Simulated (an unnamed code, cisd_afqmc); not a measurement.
System: C2H4O, charge 0, singlet. C2H4O (SMILES C1CO1).
B3LYP-D3(BJ)/def2-TZVP minimum from the unnamed code:
```
C
H 1 1.0856
H 1 1.0856 2 115.55
O 1 1.4278 2 115.22 3 -138.36
C 4 1.4278 1 61.63 2 -110.75
H 5 1.0856 4 115.22 1 -110.75
H 5 1.0856 6 115.55 4 138.36
```
Charge 0, spin multiplicity 1.

Atomisation energy term by term, kcal/mol (programs: unnamed code, cisd_afqmc). Radicals and triplets start from unrestricted determinants; spin-orbit coupling is neglected. Cores are frozen in correlated methods. Rows without X2C or -DK are non-relativistic. AFQMC/CISD: phaseless, guided by CISD from CCSD amplitudes; bars are statistical, one sigma. Outlying blocks are dropped, and bars are widened where a walk drifts. Over all cases where full CI ran beside it in this data, AFQMC minus full CI had a median of +0.1 mEh and passed +0.4 mEh in a tenth of the cases. CBS(X,Y): correlation extrapolated as X^-3, Hartree-Fock from the larger set (Q,5: extrapolated as (X+1)exp(-9√X)). A bracket is a step between two methods taken in the basis named. '+ core + X2C': CCSD(T) terms for core correlation (cc-pwCVTZ) and scalar relativity (cc-pVTZ-DK). Where a partner has so few electrons that a lower coupled-cluster level is exact, that level stands in.

```
term                                                basis  kcal/mol
-----------------------  --------------------------------  --------
Hartree-Fock                         CBS(cc-pVQZ,cc-pV5Z)    460.60
CCSD correlation                     CBS(cc-pVQZ,cc-pV5Z)    176.74
(T)                                  CBS(cc-pVQZ,cc-pV5Z)     12.03
CCSDT(Q) - CCSD(T)                                cc-pVDZ      0.58
core correlation                                cc-pwCVTZ      2.46
scalar relativity                         X2C, cc-pVTZ-DK     -0.56
minus zero-point energy  B3LYP-D3(BJ)/def2-TZVP, harmonic    -35.94
sum: D0                                                       615.9
```

The step beyond CCSD(T) by other levels: AFQMC/CISD in cc-pVDZ 0.31 ± 0.29 kcal/mol.
